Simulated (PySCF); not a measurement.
Symmetry of computed structures. Method: PBE0-D3(BJ)/def2-SVP geometry optimisation, gas phase, def2 core potentials past Kr in PySCF 2.14.0. The symmetry is that of the one conformer found, every atom within 0.08 Å of its image; none is proved a minimum here. The geometries of the anions come from a basis without diffuse functions.

Question: `[CH3:1][SbH:2][CH2:3][SiH3:4]` with C1–Sb2–C3–Si4 76°: symmetry, top, dipole?

Answer: C1; near-prolate asymmetric top; symmetry number 1; this conformer is chiral (no improper operation); dipole 0.77 D; A, B, C = 5180, 1445, 1257 MHz.

Question: What symmetry has `[CH3:1][CH2:2][CH2:3][Si@@H:4]1[NH:5][SiH2:6][NH:7][Si@@H:8]([CH3:9])[NH:10]1` with C1–C2–C3–Si4 -65°, C2–C3–Si4–N5 -162°, C3–Si4–N5–Si6 -168°, Si4–N5–Si6–N7 9°, N5–Si6–N7–Si8 40°, Si6–N7–Si8–C9 -163°?

Answer: C1; asymmetric top; symmetry number 1; this conformer is chiral (no improper operation); dipole 1.05 D.

Question: What symmetry has `[BH3-:1][P+:2]([F:3])([F:4])[PH2:5]` with B1–P2–P5–H -47° and 46°?

Answer: Cs; asymmetric top; symmetry number 1; 2 operations, which sort the 10 atoms into 7 sets; dipole 3.04 D, in the ab plane, which is the mirror; heavy atoms equivalent by symmetry: F3/F4.

Question: `c1ccc2nc3ccccc3nc2c1` (phenazine radical anion) [SMILES of the parent framework; charge -1 and doublet state]: symmetry, top, dipole?

Answer: D2h; near-prolate asymmetric top; symmetry number 4; 8 operations, which sort the 22 atoms into 6 sets; dipole about the centre of mass forbidden by symmetry (computed 0.00 D).

Question: What symmetry has `[CH2:1]=[CH:2][O:3][C:4](=[O:5])[CH:6]=[CH2:7]` with C1–C2–O3–C4 179°, C2–O3–C4–O5 1°, O3–C4–C6–C7 180°?

Answer: Cs; near-prolate asymmetric top; symmetry number 1; 2 operations, which sort the 13 atoms into 13 sets; dipole 1.56 D, in the ab plane, which is the mirror; A, B, C = 9271, 1439, 1246 MHz.

Question: Point group, rotor type and polarity of `[cH:1]1[cH:2][se:3][cH:4][n:5]1`?

Answer: Cs; asymmetric top; symmetry number 1; 2 operations, which sort the 8 atoms into 8 sets; dipole 1.60 D, in the ab plane, which is the mirror; heavy atoms equivalent by symmetry: none.

Time and hardware: 6 timed runs behind this (PBE0-D3(BJ)/def2-SVP geometry optimisation; inputs of 8 to 27 atoms) took 22 s to 26 min of wall time each (median 45 s), on one thread of various AMD EPYC, Arm Neoverse and Intel Xeon processors (where recorded). Some hosts were shared with other jobs, which can slow a run.
